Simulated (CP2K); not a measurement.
# SiH4O2 (SMILES O[SiH2]O), step by step, part 2 of 2

CP2K 2026.2. The steps go on from the part before.

### Step 4. A transition-state search at GFN2-xTB (run 3)

The input, run.inp:

```
&GLOBAL
    PROJECT_NAME run
    RUN_TYPE GEO_OPT
    PRINT_LEVEL LOW
&END GLOBAL
&MOTION
    &GEO_OPT
        TYPE TRANSITION_STATE
        OPTIMIZER CG
        MAX_ITER 80
        MAX_FORCE 6.0E-4
        RMS_FORCE 4.0E-4
        &CG
            &LINE_SEARCH
                TYPE 2PNT
                &2PNT
                    MAX_ALLOWED_STEP 0.15
                    LINMIN_GRAD_ONLY T
                &END 2PNT
            &END LINE_SEARCH
        &END CG
        &TRANSITION_STATE
            METHOD DIMER
            &DIMER
                DR [angstrom] 0.01
                INTERPOLATE_GRADIENT T
                ANGLE_TOLERANCE [deg] 5.0
                &ROT_OPT
                    OPTIMIZER CG
                    MAX_ITER 10
                    &CG
                        &LINE_SEARCH
                            TYPE 2PNT
                            &2PNT
                                MAX_ALLOWED_STEP 0.15
                            &END 2PNT
                        &END LINE_SEARCH
                    &END CG
                &END ROT_OPT
                &DIMER_VECTOR
                      0.08541  -0.09905  -0.02145
                      0.02643   0.09826   0.00210
                     -0.11761  -0.03812   0.02166
                      0.35118  -0.50775   0.09659
                      0.07203   0.11079   0.01735
                     -0.00688   0.13749  -0.01245
                     -0.64161  -0.30112  -0.16325
                &END DIMER_VECTOR
            &END DIMER
        &END TRANSITION_STATE
    &END GEO_OPT
    &PRINT
        &TRAJECTORY
            &EACH
                GEO_OPT 1
            &END EACH
        &END TRAJECTORY
        &FORCES ON
            &EACH
                GEO_OPT 1
            &END EACH
        &END FORCES
        &RESTART OFF
        &END RESTART
        &RESTART_HISTORY OFF
        &END RESTART_HISTORY
    &END PRINT
&END MOTION
&FORCE_EVAL
    METHOD QS
    &DFT
        &QS
            METHOD XTB
            EPS_DEFAULT 1.0E-10
            &XTB
                GFN_TYPE TBLITE
                &TBLITE
                    METHOD GFN2
                &END TBLITE
                CHECK_ATOMIC_CHARGES F
            &END XTB
        &END QS
        &POISSON
            PERIODIC NONE
            POISSON_SOLVER ANALYTIC
        &END POISSON
        &SCF
            SCF_GUESS ATOMIC
            EPS_SCF 1.0E-08
            MAX_SCF 150
            ADDED_MOS 2
            &DIAGONALIZATION
                ALGORITHM STANDARD
            &END DIAGONALIZATION
            &MIXING
                METHOD DIRECT_P_MIXING
                ALPHA 0.4
            &END MIXING
            &SMEAR ON
                METHOD FERMI_DIRAC
                ELECTRONIC_TEMPERATURE [K] 300
            &END SMEAR
        &END SCF
        &PRINT
            &MOMENTS
                PERIODIC F
                REFERENCE COM
                MAX_MOMENT 1
            &END MOMENTS
            &MULLIKEN OFF
            &END MULLIKEN
            &HIRSHFELD OFF
            &END HIRSHFELD
        &END PRINT
    &END DFT
    &SUBSYS
        &CELL
            ABC 18.7 19 18.5
            PERIODIC NONE
        &END CELL
        &COORD
            O      8.519993     9.357438     9.385306
            Si     9.995331    10.040650     9.164294
            O     10.926986     8.726167     8.859798
            H      8.263864     8.531003     8.816824
            H     10.170916    10.847465     7.969360
            H     10.226327    10.720896    10.427080
            H     10.648892     7.798650     9.323727
        &END COORD
        &TOPOLOGY
            &CENTER_COORDINATES
            &END CENTER_COORDINATES
        &END TOPOLOGY
    &END SUBSYS
&END FORCE_EVAL
```

Started as:

```
$ OMP_NUM_THREADS=1 cp2k.psmp -i run.inp > run.out 2>&1
```

Standard output:

```text
CP2K| version string:                                       CP2K version 2026.2
 CP2K| Input file name                                                   run.inp

 GLOBAL| Basis set file name                                           BASIS_SET
 GLOBAL| Potential file name                                           POTENTIAL
 GLOBAL| Coordinate file name                                      __STD_INPUT__
 GLOBAL| Method name                                                        CP2K
 GLOBAL| Project name                                                        run
 GLOBAL| Run type                                                        GEO_OPT
 GLOBAL| FFT library                                                       FFTW3
 GLOBAL| Diagonalization library                                       ScaLAPACK
 GLOBAL| Global print level                                                  LOW
 GLOBAL| Total number of message passing processes                             1
 GLOBAL| Number of threads for this process                                    1
 GLOBAL| CPU model name           Intel(R) Xeon(R) Platinum 8259CL CPU @ 2.50GHz

 GENERATE|  Preliminary Number of Bonds generated:                             0
 GENERATE|  Achieved consistency in connectivity generation.

                  #####   #####        #     #   #     #       #
                 #     # #     #      #    ##### #     #   # #####  ####
                 #     # #           #       #   ###   #       #   #    #
                 #     #  #####     #        #   #  #  #   #   #   ######
                 #   # #       #   #         #   #   # #   #   #   #
                 #    #  #     #  #          #   #  #  # # #   #    #   #
                  #### #  #####  #           #   ###   ##  #   #     ###

                                   GFN2-xTB
                                 Version 0.0

 TOTAL NUMBERS AND MAXIMUM NUMBERS

  Total number of            - Atomic kinds:                                   3
                             - Atoms:                                          7
                             - Shell sets:                                    11
                             - Shells:                                        11
                             - Primitive Cartesian functions:                 39
                             - Cartesian basis functions:                     22
                             - Spherical basis functions:                     21

  Maximum angular momentum of the orbital basis functions:                     2

 SCF PARAMETERS         Density guess:                                    ATOMIC
                        --------------------------------------------------------
                        max_scf:                                             150
                        max_scf_history:                                       0
                        max_diis:                                              4
                        --------------------------------------------------------
                        eps_scf:                                        1.00E-08
                        eps_scf_history:                                0.00E+00
                        eps_diis:                                       1.00E-01
                        eps_eigval:                                     1.00E-05
                        --------------------------------------------------------
                        level_shift [a.u.]:                             0.000000
                        added MOs                                        11    0
                        --------------------------------------------------------
                        Mixing method:                           DIRECT_P_MIXING
                        --------------------------------------------------------
                        Smear method:                                FERMI_DIRAC
                        Electronic temperature [K]:                        300.0
                        Electronic temperature [a.u.]:                  9.50E-04
                        Accuracy threshold:                             1.00E-10
                        --------------------------------------------------------
                        No outer SCF

 DIMER| Initial dimer vector read from input DIMER_VECTOR section

 DIMER| Dimension of dimer vector (natom * 3)                                 21
 DIMER|     0.085410      -0.099050      -0.021450
 DIMER|     0.026430       0.098260       0.002100
 DIMER|    -0.117610      -0.038120       0.021660
 DIMER|     0.351180      -0.507750       0.096590
 DIMER|     0.072030       0.110790       0.017350
 DIMER|    -0.006880       0.137490      -0.012450
 DIMER|    -0.641610      -0.301120      -0.163250

 DIMER| Overall translation to be removed from the initial dimer vector
 DIMER|    -0.231050      -0.599500      -0.059450
 DIMER| Norm of dimer vector to be normalized by rescaling              0.983342

 *******************************************************************************
 ***                     STARTING GEOMETRY OPTIMIZATION                      ***
 ***                           CONJUGATE GRADIENTS                           ***
 *******************************************************************************

 Extrapolation method: initial_guess

 Number of electrons:                                                         20
 Number of occupied orbitals:                                                 10
 Number of molecular orbitals:                                                21

[... 32 lines left out ...]
  Non-self consistent dispersion energy:                        0.00000053684098
[... 54 lines left out ...]
  Electronic entropic energy:                                  -0.00000000000000
[... 60 lines left out ...]
  Fermi energy:                                                -0.19356359978261
[... 65 lines left out ...]
  Electronic entropic energy:                                  -0.00000000000000
[... 85 lines left out ...]
  Self-consistent dispersion energy:                           -0.00263831936862
[... 55 lines left out ...]
  Non-self consistent dispersion energy:                        0.00000052252899
[... 46 lines left out ...]
 OPT| Convergence limit for RMS gradient                            0.0004000000
[... 37 lines left out ...]
 TB_DIPOLE| Derivative [a.u.]       0.00000000       0.00000000       0.00000000
[... 79 lines left out ...]
  Step     Update method      Time    Convergence         Total energy    Change
[... 48 lines left out ...]
 OPT| Angle step size is converged                                           YES
[... 97 lines left out ...]
  Step     Update method      Time    Convergence         Total energy    Change
[... 44 lines left out ...]
 OPT| Convergence limit for maximum step size                       0.0030000000
[... 42 lines left out ...]
  Total energy:                                               -11.97714299824269
[... 52 lines left out ...]
  Total energy (extrapolated to T->0):                        -11.97685726681386
[... 61 lines left out ...]
 TB_DIPOLE| Dipole type                                             non-periodic
[... 78 lines left out ...]
  Total energy (extrapolated to T->0):                        -11.97455729974153
[... 56 lines left out ...]
 TB_DIPOLE| Dipole type                                             non-periodic
[... 61 lines left out ...]
  Repulsive potential energy:                                   0.05482068662506
[... 52 lines left out ...]
  Electrostatic energy:                                         0.06985457490465
[... 61 lines left out ...]
  Self-consistent dispersion energy:                           -0.00264004013652
[... 79 lines left out ...]
  Electrostatic energy:                                         0.07009209557369
[... 49 lines left out ...]
 OPT| Convergence limit for RMS gradient                            0.0004000000
[... 37 lines left out ...]
 TB_DIPOLE| Derivative [a.u.]       0.00000000       0.00000000       0.00000000
[... 79 lines left out ...]
  Step     Update method      Time    Convergence         Total energy    Change
[... 48 lines left out ...]
 OPT| Angle step size is converged                                           YES
[... 97 lines left out ...]
  Step     Update method      Time    Convergence         Total energy    Change
[... 55 lines left out ...]
 OPT| Convergence limit for maximum step size                       0.0030000000
[... 42 lines left out ...]
  Total energy:                                               -11.94759734412247
[... 52 lines left out ...]
  Total energy (extrapolated to T->0):                        -11.94766464615214
[... 62 lines left out ...]
 TB_DIPOLE| Dipole type                                             non-periodic
[... 78 lines left out ...]
  Total energy (extrapolated to T->0):                        -11.94761068739087
[... 67 lines left out ...]
 TB_DIPOLE| Dipole type                                             non-periodic
[... 61 lines left out ...]
  Repulsive potential energy:                                   0.07049200819540
[... 52 lines left out ...]
  Electrostatic energy:                                         0.05703122685401
[... 61 lines left out ...]
  Self-consistent dispersion energy:                           -0.00259078416336
[... 79 lines left out ...]
  Electrostatic energy:                                         0.05700174962497
[... 66 lines left out ...]
  Self-consistent dispersion energy:                           -0.00259493788272
[... 44 lines left out ...]
 OPT| Maximum gradient is converged                                           NO
[... 39 lines left out ...]
 TB_DIPOLE| Moment [Debye]         -0.36885226      -1.34726326      -0.05735702
[... 52 lines left out ...]
 TB_DIPOLE| Derivative [a.u.]       0.00000000       0.00000000       0.00000000
[... 75 lines left out ...]
 OPT| Convergence limit for angle step size                         0.0872664626
[... 65 lines left out ...]
 TB_DIPOLE| Derivative [a.u.]       0.00000000       0.00000000       0.00000000
[... 17 lines left out ...]
 ***   DX (EVALUATED)=    0.003077          DX (THRESHOLD)=    0.150000      ***
 ***   DX (FITTED   )=    0.016971          DX (ACCEPTED )=    0.016971      ***
 *******************************************************************************

 Extrapolation method: ASPC

 Number of electrons:                                                         20
 Number of occupied orbitals:                                                 10
 Number of molecular orbitals:                                                21

 Number of orbital functions:                                                 21
 Number of independent orbital functions:                                     21

 SCF WAVEFUNCTION OPTIMIZATION

  Step     Update method      Time    Convergence         Total energy    Change
  ------------------------------------------------------------------------------
     1 TBLite/Diag 0.40E+00    0.0     0.00456451       -11.9476837157 -1.19E+01
     2 TBLite/Diag 0.40E+00    0.0     0.00044003       -11.9476840785 -3.63E-07
     3 TBLite/Diag 0.40E+00    0.0     0.00027451       -11.9476841035 -2.50E-08
     4 TBLite/Diag 0.40E+00    0.0     0.00010167       -11.9476841092 -5.65E-09
     5 TBLite/Diag 0.40E+00    0.0     0.00004828       -11.9476841180 -8.84E-09
     6 TBLite/Diag 0.40E+00    0.0     0.00001947       -11.9476841184 -3.63E-10
     7 TBLite/Diag 0.40E+00    0.0     0.00000316       -11.9476841184 -3.02E-11
     8 TBLite/Diag 0.40E+00    0.0     0.00000117       -11.9476841184 -1.46E-12
     9 TBLite/Diag 0.40E+00    0.0     0.00000023       -11.9476841184 -7.99E-14
    10 TBLite/Diag 0.40E+00    0.0     0.00000005       -11.9476841184 -3.55E-15
    11 TBLite/Diag 0.40E+00    0.0     0.00000002       -11.9476841184  8.88E-15
    12 TBLite/Diag 0.40E+00    0.0     7.7395E-09       -11.9476841184 -1.42E-14

  *** SCF run converged in    12 steps ***

  Core Hamiltonian energy:                                    -12.07317402733527
  Repulsive potential energy:                                   0.07102446977987
  Electrostatic energy:                                         0.05705871105092
  Self-consistent dispersion energy:                           -0.00259367074242
  Non-self consistent dispersion energy:                        0.00000039885973
  Correction for halogen bonding:                               0.00000000000000
  Electronic entropic energy:                                  -0.00000000000000
  Fermi energy:                                                -0.25656454829479

  Total energy:                                               -11.94768411838717
  Total energy (extrapolated to T->0):                        -11.94768411838717

 TB_DIPOLE| Dipole type                                             non-periodic
 TB_DIPOLE| Ref. Point [Bohr]      18.11450397      18.22291045      17.36352758
 TB_DIPOLE| Moment [a.u.]          -0.14794625      -0.52174105      -0.01945884
 TB_DIPOLE| Moment [Debye]         -0.37604181      -1.32613334      -0.04945944
 TB_DIPOLE| Derivative [a.u.]       0.00000000       0.00000000       0.00000000

 ENERGY| Total FORCE_EVAL ( QS ) energy [hartree]            -11.947684118387169
 DIMER| Correcting gradients for Translation with standard method

 ROT| Rotational analysis information
 ROT| Principal axes and moments of inertia [a.u.]
 ROT|                           1                   2                   3
 ROT| Eigenvalues      3.09454518178E+01   3.55499098400E+01   6.61869696645E+01
 ROT|      x              0.267787842531     -0.839493779199      0.472800027579
 ROT|      y              0.962681853151      0.213191148756     -0.166712878047
 ROT|      z              0.039157643021      0.499799688654      0.865255424840
 ROT| Number of rotovibrational vectors                                        6

 OPT| **************************************************************************
 OPT| Step number                                                             80
 OPT| Optimization method                                                     CG
 OPT| Total energy [hartree]                                        0.0009531072
 OPT| Effective energy change [hartree]                            -0.0000549550
 OPT| Decrease in energy                                                      NO
 OPT| Used time [s]                                                        0.196
 OPT|
 OPT| Maximum step size                                             0.0085132958
 OPT| Convergence limit for maximum step size                       0.0030000000
 OPT| Maximum step size is converged                                          NO
 OPT|
 OPT| RMS step size                                                 0.0037034344
 OPT| Convergence limit for RMS step size                           0.0015000000
 OPT| RMS step size is converged                                              NO
 OPT|
 OPT| Maximum gradient                                              0.0015435192
 OPT| Convergence limit for maximum gradient                        0.0006000000
 OPT| Maximum gradient is converged                                           NO
 OPT|
 OPT| RMS gradient                                                  0.0006714582
 OPT| Convergence limit for RMS gradient                            0.0004000000
 OPT| RMS gradient is converged                                               NO
 OPT| **************************************************************************
 OPT| Estimated peak process memory after this step [MiB]                    190

 *** MAXIMUM NUMBER OF OPTIMIZATION STEPS REACHED ***
 ***        EXITING GEOMETRY OPTIMIZATION         ***

 write_final_structure: Optimization not yet converged, writing XYZ file anyway:
  run-FINAL-1_80.xyz

 write_final_structure: Optimization not yet converged, writing CIF file anyway:
  run-FINAL-1_80.cif

 write_final_structure: Done!

 MEMORY| Estimated peak process memory [MiB]                                 190

 -------------------------------------------------------------------------------
 -                                                                             -
 -                                T I M I N G                                  -
 -                                                                             -
 -------------------------------------------------------------------------------
 SUBROUTINE                       CALLS  ASD         SELF TIME        TOTAL TIME
                                MAXIMUM       AVERAGE  MAXIMUM  AVERAGE  MAXIMUM
 CP2K                                 1  1.0    0.006    0.006   16.819   16.819
 cp_geo_opt                           1  2.0    0.000    0.000   16.807   16.807
 geoopt_cg                           81  7.9    0.004    0.004   16.807   16.807
[... 7 lines of this table left out ...]
 scf_env_do_scf                     407 13.3    0.017    0.017   11.278   11.278
 scf_env_do_scf_inner_loop         3554 15.2    1.014    1.014   11.238   11.238
 cp_rot_opt                          80  7.0    0.001    0.001    8.382    8.382
 qs_scf_new_mos                    3554 16.2    0.062    0.062    8.216    8.216
 tslmin_2pnt                         80  6.0    0.002    0.002    6.974    6.974
 -------------------------------------------------------------------------------

 -------------------------------------------------------------------------------
```

It took 18 s on 1 thread of Intel Xeon Platinum 8259CL at 2.50GHz (Skylake/Cascade Lake), shared host; peak memory 0.19 GiB.

No converged result was reached.

### Step 5. Summary of results

The summary covers parts 1 to 2.

```
                                                  quantity                      value
                  run 1, GFN2-xTB: total energy at the end               -11.99965 Eh
run 1, GFN2-xTB: dipole moment (from atomic charges alone)                     0.70 D
               run 2, GFN2-xTB: lowest harmonic wavenumber                   238 cm⁻¹
              run 2, GFN2-xTB: highest harmonic wavenumber                  3676 cm⁻¹
                        run 2, GFN2-xTB: zero-point energy               113.2 kJ/mol
                                           run 3, GFN2-xTB  no result (not converged)
```

The dipole (run 1, GFN2-xTB) comes from point charges on the atoms alone, without atomic dipoles, so it is partial. The optimisation (run 1, GFN2-xTB) took 8 steps and changed the energy by -0.122 eV. All 15 modes (run 2, GFN2-xTB) are real, so the shape is a minimum at this level. 1 of the 3 runs did not end normally.
